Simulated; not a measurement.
# Rutile PbO2

Calculation: PBE (PAW).

Run with plane-wave cutoff 500 eV, 10×14×1 k mesh (along the axes of the cell as run), Fermi–Dirac smearing 0.05 eV, scalar-relativistic PAW data made under PBE.

Cell: relaxed at this level.

| Property | Value |
|---|---|
| surface energy of the (100) face | 0.66 J/m² |
| work function of the (100) face | 7.46 eV |

The slab of 18 atoms is relaxed and unreconstructed.

Spin–orbit coupling is not included; it can shift volumes and moduli of such heavy elements.
